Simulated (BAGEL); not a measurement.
# C3H3NO (SMILES CN=C=C=O) at HF/STO-3G (density fitting with qzvpp-jkfit)

What is the vertical singlet–triplet gap of C3H3NO at HF/STO-3G (density fitting with qzvpp-jkfit)? 

The calculation is run with BAGEL 1.2.2.

2 further runs of the same task are left out: 2 set aside as unsound or not needed. Runs told in other sessions of the task aren't counted.

### Step 1. The system as given

C3H3NO has 8 atoms, charge 0, and is taken as a singlet. SMILES: `CN=C=C=O`. The coordinates come from a PBE0-D4/def2-TZVP relaxation.

Bond lengths: C1–N2 1.442 Å, N2–C3 1.252 Å, C3–C4 1.342 Å, C4–O5 1.161 Å, C1–H6 1.094 Å, C1–H7 1.094 Å, C1–H8 1.094 Å. Angles: C1–N2–C3 117.9°, N2–C3–C4 138.0°, C3–C4–O5 157.4°, N2–C1–H6 107.9°, N2–C1–H7 107.9°, N2–C1–H8 114.0°, H6–C1–H7 106.3°, H6–C1–H8 110.2°, H7–C1–H8 110.2°.

### Step 2. The energy at HF/STO-3G (density fitting with qzvpp-jkfit)

File input.json:

```json
{ "bagel": [

{
  "title": "molecule",
  "basis": "sto-3g",
  "df_basis": "qzvpp-jkfit",
  "angstrom": true,
  "geometry": [
    { "atom": "C", "xyz": [      -0.498600,      -0.968500,       0.822100 ] },
    { "atom": "N", "xyz": [       0.538000,      -0.074100,       0.368500 ] },
    { "atom": "C", "xyz": [       0.292400,       0.656100,      -0.619000 ] },
    { "atom": "C", "xyz": [       0.920700,       1.590300,      -1.349700 ] },
    { "atom": "O", "xyz": [       1.060500,       2.380000,      -2.188700 ] },
    { "atom": "H", "xyz": [      -0.702500,      -0.741000,       1.872400 ] },
    { "atom": "H", "xyz": [      -0.097100,      -1.985900,       0.801000 ] },
    { "atom": "H", "xyz": [      -1.421200,      -0.914200,       0.237600 ] }
  ]
},

{ "title": "hf" },

{ "title": "print", "file": "orbitals.molden", "orbitals": true }

]}
```

Launch:

```bash
BAGEL_NUM_THREADS=1 BAGEL input.json > input.out
```

Output:

```text
* using 1 threads per process

  ===============================================================
  ===============================================================

  *** Geometry ***

  { "atom" : "C", "xyz" : [     -0.942217,     -1.830200,      1.553544 ] },
  { "atom" : "N", "xyz" : [      1.016673,     -0.140029,      0.696364 ] },
  { "atom" : "C", "xyz" : [      0.552556,      1.239849,     -1.169740 ] },
  { "atom" : "C", "xyz" : [      1.739871,      3.005231,     -2.550563 ] },
  { "atom" : "O", "xyz" : [      2.004055,      4.497548,     -4.136044 ] },
  { "atom" : "H", "xyz" : [     -1.327533,     -1.400287,      3.538323 ] },
  { "atom" : "H", "xyz" : [     -0.183492,     -3.752807,      1.513671 ] },
  { "atom" : "H", "xyz" : [     -2.685679,     -1.727588,      0.448999 ] },

  Number of auxiliary basis functions:      433

  Since a DF basis is specified, we compute 2- and 3-index integrals:
    o Being stored without compression. Storage requirement is 0.003 GB

  Number of basis functions:       28
  Number of electrons      :       36

    * METHOD: MOLECULE                             0.11

  *** RHF ***

  === Nuclear Repulsion ===
   138.9063142913

      * DIIS with orbital gradients will be used.

  === RHF iteration (sto-3g) ===
      0       -241.28369418          0.02175982           0.01
      1       -241.33644981          0.01692386           0.01
      2       -241.38159638          0.00216212           0.01
      3       -241.38329067          0.00085829           0.01
      4       -241.38366911          0.00038225           0.01
      5       -241.38374875          0.00014077           0.01
      6       -241.38375984          0.00006252           0.01
      7       -241.38376166          0.00002284           0.01
      8       -241.38376198          0.00000878           0.01
      9       -241.38376203          0.00000328           0.01
     10       -241.38376204          0.00000167           0.01
     11       -241.38376204          0.00000055           0.01
     12       -241.38376204          0.00000023           0.01
     13       -241.38376204          0.00000011           0.01
     14       -241.38376204          0.00000005           0.01
     15       -241.38376204          0.00000002           0.01
     16       -241.38376204          0.00000001           0.01
    * SCF iteration converged.

    * Permanent dipole moment:
           (    0.386534,     0.308991,    -0.140656) a.u.

    * METHOD: HF                                   0.24

    * METHOD: PRINT                                0.00

  ===============================================================
```

Run time: 0.46 s. Hardware: 1 thread of Arm Neoverse V2, shared host.

### Step 3. The triplet, same level

File input.json:

```json
{ "bagel": [

{
  "title": "molecule",
  "basis": "sto-3g",
  "df_basis": "qzvpp-jkfit",
  "angstrom": "true",
  "geometry": [
    { "atom": "C", "xyz": [   -0.498600,   -0.968500,    0.822100 ] },
    { "atom": "N", "xyz": [    0.538000,   -0.074100,    0.368500 ] },
    { "atom": "C", "xyz": [    0.292400,    0.656100,   -0.619000 ] },
    { "atom": "C", "xyz": [    0.920700,    1.590300,   -1.349700 ] },
    { "atom": "O", "xyz": [    1.060500,    2.380000,   -2.188700 ] },
    { "atom": "H", "xyz": [   -0.702500,   -0.741000,    1.872400 ] },
    { "atom": "H", "xyz": [   -0.097100,   -1.985900,    0.801000 ] },
    { "atom": "H", "xyz": [   -1.421200,   -0.914200,    0.237600 ] }
  ]
},
{ "title": "uhf", "nopen": 2 },
{ "title": "print", "file": "orbitals.molden", "orbitals": "true" }

]}
```

Launch:

```bash
BAGEL_NUM_THREADS=1 BAGEL input.json > input.out
```

Output:

```text
* using 1 threads per process

  ===============================================================
  ===============================================================

  *** Geometry ***

  { "atom" : "C", "xyz" : [     -0.942217,     -1.830200,      1.553544 ] },
  { "atom" : "N", "xyz" : [      1.016673,     -0.140029,      0.696364 ] },
  { "atom" : "C", "xyz" : [      0.552556,      1.239849,     -1.169740 ] },
  { "atom" : "C", "xyz" : [      1.739871,      3.005231,     -2.550563 ] },
  { "atom" : "O", "xyz" : [      2.004055,      4.497548,     -4.136044 ] },
  { "atom" : "H", "xyz" : [     -1.327533,     -1.400287,      3.538323 ] },
  { "atom" : "H", "xyz" : [     -0.183492,     -3.752807,      1.513671 ] },
  { "atom" : "H", "xyz" : [     -2.685679,     -1.727588,      0.448999 ] },

  Number of auxiliary basis functions:      433

  Since a DF basis is specified, we compute 2- and 3-index integrals:
    o Being stored without compression. Storage requirement is 0.003 GB

  Number of basis functions:       28
  Number of electrons      :       36

    * METHOD: MOLECULE                             0.11

  *** Open-shell HF ***

  === Nuclear Repulsion ===
   138.9063142913

      * DIIS with orbital gradients will be used.

  === UHF iteration (sto-3g) ===
      0       -241.24805321          0.04103224           0.02
      1       -241.31181422          0.03158489           0.02
      2       -241.34067270          0.02135351           0.02
      3       -241.36590716          0.00206655           0.02
      4       -241.36927039          0.00161001           0.02
      5       -241.37165818          0.00123849           0.02
      6       -241.37384842          0.00094623           0.02
      7       -241.37442223          0.00083673           0.02
      8       -241.37511717          0.00062231           0.02
      9       -241.37570992          0.00024721           0.02
     10       -241.37574162          0.00011052           0.02
     11       -241.37574010          0.00006672           0.02
     12       -241.37574651          0.00003916           0.02
     13       -241.37574814          0.00002174           0.02
     14       -241.37574936          0.00000960           0.02
     15       -241.37574954          0.00000574           0.02
     16       -241.37574959          0.00000277           0.02
     17       -241.37574959          0.00000141           0.02
     18       -241.37574959          0.00000067           0.02
     19       -241.37574959          0.00000045           0.02
     20       -241.37574959          0.00000034           0.02
     21       -241.37574959          0.00000022           0.02
     22       -241.37574959          0.00000013           0.02
     23       -241.37574959          0.00000007           0.02
     24       -241.37574959          0.00000004           0.02
     25       -241.37574959          0.00000002           0.02
     26       -241.37574959          0.00000001           0.02
     27       -241.37574959          0.00000001           0.02
    * SCF iteration converged.

    * S^2 (UHF) is 2.1860

    * Permanent dipole moment:
           (    0.488787,     0.366759,    -0.149989) a.u.

    * METHOD: UHF                                  0.64

    * METHOD: PRINT                                0.00

  ===============================================================
```

It took 0.88 s on 1 thread of Arm Neoverse V2, shared host.

### Step 4. Outcome

At HF/STO-3G (density fitting with qzvpp-jkfit):

| quantity | value |
| --- | --- |
| singlet: total energy | -241.38376 Eh |
| singlet: dipole moment | 1.31 D |
| singlet: HOMO energy | -6.37 eV |
| singlet: LUMO energy | 4.73 eV |
| singlet: HOMO–LUMO gap | 11.11 eV |
| triplet: total energy | -241.37575 Eh |
| triplet: dipole moment | 1.60 D |
| triplet: ⟨S²⟩ | 2.186 |
| vertical energy of the triplet above the singlet | 0.218 eV |

**Reading.** At this shape the triplet lies 0.22 eV (5.0 kcal/mol) above the singlet. In a minimal basis such a difference can be off by several eV, whatever the method. ⟨S²⟩ (triplet) is 2.19 where a pure triplet has 2.00: the reference is spin-contaminated.
